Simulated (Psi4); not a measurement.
**HNO2 (SMILES O=NO): MP2/cc-pVDZ (density fitting, density fitting for correlation, sweep point 1)**

What is the vertical electron affinity of HNO2 at MP2/cc-pVDZ (density fitting, density fitting for correlation, sweep point 1)? 

The calculation is run with Psi4 1.11.

## 1. The structure to begin with

The species is HNO2 (4 atoms), meant as a singlet with charge 0. SMILES: `O=NO`. The coordinates come from a PBE0-D4/def2-TZVP relaxation.

Bond lengths: O1–N2 1.162 Å, N2–O3 1.397 Å, O3–H4 0.967 Å. Angles: O1–N2–O3 111.2°, N2–O3–H4 102.9°.

## 2. A single-point energy at MP2/cc-pVDZ (density fitting, density fitting for correlation, sweep point 1)

Input file job.dat:

```
memory 1.6 GB

molecule mol {
  0 1
  O      0.78168521     0.08925176     2.71602777
  N      0.60499582    -0.79255114     0.71312595
  O     -0.68530918     0.82138836    -0.93097358
  H     -0.70135295    -0.11808899    -2.49818014
  units bohr
  symmetry c1
}

set {
  basis cc-pVDZ
  reference rhf
  puream true
  scf_type df
  num_frozen_docc 3
}

energy_value = energy('mp2')
```

On the command line:

```
$ psi4 -n 1 job.dat job.out
```

job.out:

```text
[...]
  Running in c1 symmetry.
[...]
  Nuclear repulsion =   70.553867082187708
[...]
  Multiplicity = 1
[...]
  Nalpha       = 12
  Nbeta        = 12
[...]
    Number of basis functions: 47
[...]
   @DF-RHF iter   1:  -204.56798672463773   -6.58416e-01   1.00105e-02 DIIS/ADIIS
[...]
   @DF-RHF iter  13:  -204.65909002704356   -2.50111e-12   5.57003e-09 DIIS
[...]
    Orbital Energies [Eh]
    ---------------------
    Doubly Occupied:
       1A    -20.653213     2A    -20.633347     3A    -15.785021
       4A     -1.614852     5A     -1.407065     6A     -0.940168
       7A     -0.786610     8A     -0.726567     9A     -0.683801
      10A     -0.616119    11A     -0.519651    12A     -0.448832
[...]
  @DF-RHF Final Energy:  -204.65909002704356
   => Energetics <=
    Nuclear Repulsion Energy =             70.5538670821877076
    One-Electron Energy =                -420.7954209992136612
    Two-Electron Energy =                 145.5824638899823924
    Total Energy =                       -204.6590900270435611
[...]
 Multipole Moments:
 ------------------------------------------------------------------------------------
     Multipole            Electronic (a.u.)      Nuclear  (a.u.)        Total (a.u.)
 ------------------------------------------------------------------------------------
 L = 1.  Multiply by 2.5417464519 to convert [e a0] to [Debye]
 Dipole X            :          0.3956213           -0.4475488           -0.0519275
 Dipole Y            :         -0.3246623           -0.0906441           -0.4153064
 Dipole Z            :          0.7784420           -1.6187798           -0.8403378
 Magnitude           :                                                    0.9387990
[...]
```

It took 1.5 s on 1 thread of Intel Xeon Platinum 8488C (Sapphire Rapids), shared host; peak memory 0.2 GiB.

## 3. The doublet anion, same level

Input file hno2.dat:

```
memory 1600 mb

molecule m {
  -1 2
  O      0.78168521     0.08925176     2.71602777
  N      0.60499582    -0.79255114     0.71312595
  O     -0.68530918     0.82138836    -0.93097358
  H     -0.70135295    -0.11808899    -2.49818014
  units au
  symmetry c1
}

set {
  basis cc-pVDZ
  reference uhf
  puream true
  scf_type df
  num_frozen_docc 3
  maxiter 100
}

E, wfn = energy("mp2", return_wfn=True)
print_variables()
```

On the command line:

```
$ psi4 -n 1 hno2.dat hno2.out
```

hno2.out:

```text
[...]
  Running in c1 symmetry.
[...]
  Nuclear repulsion =   70.553867082187708
[...]
  Multiplicity = 2
[...]
  Nalpha       = 13
  Nbeta        = 12
[...]
    Number of basis functions: 47
[...]
   @DF-UHF iter   1:  -204.50309352475557   -5.93523e-01   1.01605e-02 DIIS/ADIIS
[...]
   @DF-UHF iter  17:  -204.60755028025773   -9.66338e-13   4.43548e-09 DIIS
[...]
   @S^2 Observed:                7.623239728E-01
[...]
    Orbital Energies [Eh]
    ---------------------
    Alpha Occupied:
       1A    -20.300477     2A    -20.233499     3A    -15.342868
       4A     -1.246100     5A     -1.073344     6A     -0.617878
       7A     -0.439301     8A     -0.421358     9A     -0.373733
      10A     -0.267426    11A     -0.249462    12A     -0.092850
      13A     -0.011103
    Alpha Virtual:
      14A      0.409003    15A      0.695473    16A      0.849350
      17A      1.062258    18A      1.219744    19A      1.238189
      20A      1.310540    21A      1.376187    22A      1.457687
      23A      1.486361    24A      1.525262    25A      1.528204
[...]
  @DF-UHF Final Energy:  -204.60755028025773
   => Energetics <=
    Nuclear Repulsion Energy =             70.5538670821877076
    One-Electron Energy =                -429.4589648406393962
    Two-Electron Energy =                 154.2975474781939624
    Total Energy =                       -204.6075502802577262
  UHF NO Occupations:
  HONO-2 :   11  A 1.9979659
  HONO-1 :   12  A 1.9967292
[...]
 Multipole Moments:
 ------------------------------------------------------------------------------------
     Multipole            Electronic (a.u.)      Nuclear  (a.u.)        Total (a.u.)
 ------------------------------------------------------------------------------------
 L = 1.  Multiply by 2.5417464519 to convert [e a0] to [Debye]
 Dipole X            :          0.2390633           -0.4475488           -0.2084855
 Dipole Y            :         -0.0512646           -0.0906441           -0.1419087
 Dipole Z            :          0.7040012           -1.6187798           -0.9147786
 Magnitude           :                                                    0.9489068
[...]
```

Run time: 1.6 s. Hardware: 1 thread of Intel Xeon Platinum 8488C (Sapphire Rapids), shared host; peak memory 0.2 GiB.

## 4. What came out

Level: MP2/cc-pVDZ (density fitting, density fitting for correlation, sweep point 1), 3 core orbitals frozen.

| quantity | value |
| --- | --- |
| singlet HNO2: total energy | -205.19954 Eh |
| singlet HNO2: HOMO energy (Hartree–Fock orbitals) | -12.21 eV |
| singlet HNO2: LUMO energy (Hartree–Fock orbitals) | 3.05 eV |
| singlet HNO2: HOMO–LUMO gap (Hartree–Fock orbitals) | 15.26 eV |
| singlet HNO2: correlation energy (3 core orbitals frozen) | -540.5 mEh |
| doublet anion: total energy | -205.12138 Eh |
| doublet anion: HOMO energy (Hartree–Fock orbitals) (highest over α and β) | -0.30 eV |
| doublet anion: LUMO energy (Hartree–Fock orbitals) (lowest over α and β) | 11.13 eV |
| doublet anion: correlation energy (3 core orbitals frozen) | -513.8 mEh |
| doublet anion: ⟨S²⟩ of the reference determinant | 0.762 |
| vertical electron affinity (to the doublet anion) | -2.127 eV |

**Reading.** The anion lies 2.13 eV (205 kJ/mol) above the neutral: the electron isn't bound at this level, and such a value depends on the basis. Without diffuse functions anions come out too high.
